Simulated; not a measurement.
Volume per atom (Å³) in related cells

A. Si (diamond, Fd-3m)
B. NiSi (Pnma)

Computed with an electronic-structure code (plane waves, PAW), the program's default PAW set. Each column's cells are at rest at that level. Cells are local rest points, mostly with their start's symmetry.

| system | PBE | r2SCAN (own geometry) |
|---|---|---|
| A | 20.46 | 20.17 |
| B | 12.22 | 11.90 |

With PBE the value of A exceeds that of B by 8.24 Å³. With r2SCAN (own geometry) the value of A exceeds that of B by 8.27 Å³.

The program is a code for electronic structure.
